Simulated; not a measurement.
in.yaml

```yaml
crystal:
  periodic: [false, false, false]
  atoms:
    - {symbol: B, position_ang: [0.000000, 0.000000, 0.000000]}
    - {symbol: H, position_ang: [0.622442, 1.219555, 1.216790]}
    - {symbol: H, position_ang: [-0.636915, -1.212349, 1.216502]}
    - {symbol: H, position_ang: [-0.619631, 1.213778, -1.223980]}
    - {symbol: H, position_ang: [0.634103, -1.220985, -1.209312]}
basis:
  gaussian: {orbitals: 6-31G}
magnetization: {spin_polarized: false, initial_magnetization: 1}
correlation: {active_space: {ras: {orbitals: [3, 1, 12], electrons: 7, max_holes: 2, max_particles: 2}, fixed_orbitals: true}}
accuracy: high
output: {forces: true}
```

```sh
$ dft run in.yaml --threads 1 --pin off --events-out ev --progress --plain --max-ram 2393MiB
```

Roughly how long does this take on 1 thread of Intel Xeon, shared host, and how much host memory?

1.8 s wall and 0.13 GiB.

```
410 factors; integrals over basis functions are off by at most 3.1e-9 eV
mean field evaluation 1: about -722.9068 eV, gradient 8.6e0 eV
mean field evaluation 2: about -722.9059 eV, gradient 8.6e0 eV
mean field evaluation 4: about -723.5366 eV, gradient 1.4e0 eV
mean field evaluation 8: about -723.5564 eV, gradient 5.6e-5 eV
mean field evaluation 16: about -723.6032 eV, gradient 1.0e-3 eV
mean field evaluation 32: about -723.5981 eV, gradient 5.2e-1 eV
mean field -723.60318886 eV, -26.5919267149 hartree, gradient 1.7e-8 eV, S^2 0.750000; 7 other end points of the search recorded, 0 dependent functions left out
reference -723.60318886 eV, -26.5919267149 hartree; 5, 4 occupied and 12, 13 virtual orbitals, 410 factors
state -727.18300169 eV, -26.7234824096 hartree
the calculation of the forces begins
WARN: the results are in doubt because the forces break the atoms' symmetry
Total energy: -727.18300169 eV, -26.7234824096 hartree
Atom 0 at     0.000000     0.000000     0.000000 Å, force    -0.026644     1.006376     1.000268 eV/Å
Atom 1 at     0.622442     1.219555     1.216790 Å, force    -1.112962    -2.287881    -2.282306 eV/Å
Atom 2 at    -0.636915    -1.212349     1.216502 Å, force     1.104776     1.797389    -2.217928 eV/Å
Atom 3 at    -0.619631     1.213778    -1.223980 Å, force     1.076191    -2.215009     1.818211 eV/Å
Atom 4 at     0.634103    -1.220985    -1.209312 Å, force    -1.041361     1.699125     1.681755 eV/Å
Dipole moment:    -0.001398    -0.083743    -0.083260 e Å
In doubt: the forces break the atoms' symmetry
```

Natural occupations: 1.9464 1.8980 1.8861 1.0147 0.1050 0.0580 0.0493 0.0329 0.0022 0.0020 0.0020 0.0010 0.0007 0.0007 0.0005 0.0004.
